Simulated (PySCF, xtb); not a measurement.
One start, two levels: PH3, start shape: trigonal planar.

```xyz
4

P      0.0000     0.0000     0.0000
H     -0.0730     1.0171    -0.9336
H     -1.1005    -0.3023     0.7804
H      1.1734    -0.7149     0.1532
```
Charge 0, spin multiplicity 1.

With GFN2-xTB (xtb) the first stationary point (first-order saddle, 1236i cm⁻¹; D3h, trigonal planar, probably held by the symmetry of the start) lies 0.098 eV below the start; after following the imaginary mode down by a further 1.79 eV, the intended bonds are there, in a shape that is pyramidal, angles summing to 277°; point group C3v.

Question: What does B3LYP-D3(BJ)/def2-SVP, restricted, density fitting in PySCF 2.14.0 give from the same start?

Answer: The same connectivity: the first stationary point (first-order saddle, 1111i cm⁻¹; D3h, trigonal planar, probably held by the symmetry of the start) lies 0.002 eV below the start; after following the imaginary mode down by a further 1.56 eV, the intended bonds are there, in a shape that is pyramidal, angles summing to 279°; point group C3v.
Distances (Å): P1–H2 1.430, P1–H3 1.430, P1–H4 1.430; angles (°): H2–P1–H3 93.0, H2–P1–H4 93.0, H3–P1–H4 93.0.  Bonds are judged by distance (1.2 times the sum of covalent radii, 1.32 for bridging hydrogen, 1.5 where pieces are held stiffly; atoms across a flat four-ring of two O, N, S or halogen bridges, and doubly bridged s-block atoms, are not joined).
